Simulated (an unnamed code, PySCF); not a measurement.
Dimer: HCl (SMILES Cl) (first 2 atoms) with H2S (SMILES S); geometry from B3LYP-D3(BJ)/def2-TZVP.
(charge 0, multiplicity 1):
| atom | x (Å) | y (Å) | z (Å) |
|---|---|---|---|
| Cl | 0.5536 | 0.1862 | -0.6266 |
| H | 0.4726 | 0.3489 | 0.6605 |
| S | 0.2802 | 0.4293 | 3.0391 |
| H | -0.8509 | -0.2950 | 3.0163 |
| H | 1.0503 | -0.6622 | 3.1824 |

Interaction energies are E(AB) − E(A) − E(B) at the monomers' geometry in the complex; basis-set methods are counterpoise corrected. Rows marked so take none.

Rows in 3-21G carry no dispersion term and start afresh at each structure.

Programs: unnamed code (Gaussian orbitals); PySCF for 3-21G rows, the dispersion terms.

Q: One of these levels gives -18.3 kJ/mol for the interaction energy. Which?
A) B3LYP/3-21G (no counterpoise)
B) BLYP/def2-TZVPPD
C) revPBE-D4/def2-TZVPPD
D) HF/aug-cc-pV(T+d)Z

A: C, revPBE-D4/def2-TZVPPD. The others give -2.8 (HF/aug-cc-pV(T+d)Z), -11.1 (BLYP/def2-TZVPPD), -23.2 (B3LYP/3-21G (no counterpoise))

The unnamed code is a quantum-chemistry and plane-wave program.
